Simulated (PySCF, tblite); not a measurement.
Isomers of C5HN, one GFN2-xTB conformer each. Single-point energies are computed at PBE0/pcSseg-1 (PySCF, gas phase, no added dispersion term), electronic only.

Question: Rank them by PBE0/pcSseg-1 energy, lowest first (kJ/mol).
A. `C#CC#CC#N`
B. isocyanodiacetylene (`[C-]#[N+]C#CC#C`)

Answer: A (0.0), B (105.8).

GFN2-xTB itself gives, in the same order: 0.0, 85.4. Both levels put the same isomer lowest.

Question: Which frontier levels, dipoles and rotational constants go with these structures?

Answer: 
```
         SMILES  HOMO (eV, PBE0/pcSseg-1)  LUMO (eV)  dipole (D)  A, B, C (MHz)
      C#CC#CC#N                     -8.34      -2.50        4.62  –, 1348, 1348
[C-]#[N+]C#CC#C                     -7.97      -2.13        3.12  –, 1420, 1420
```

Question: What happens when harmonic zero-point energies from GFN2-xTB frequencies are added?

Answer: 
```csv
SMILES,ZPE (kJ/mol),electronic (kJ/mol),with ZPE (kJ/mol)
C#CC#CC#N,93.9,0.0,0.0
[C-]#[N+]C#CC#C,92.0,105.8,103.9
```

The zero-point energies span 1.9 kJ/mol. The order is unchanged.

Run times: of two of the runs behind this (PBE0/pcSseg-1 NMR shielding; inputs of 7 atoms), the shorter took 6 s of wall time and the longer 10 s, on one thread (processor not recorded).
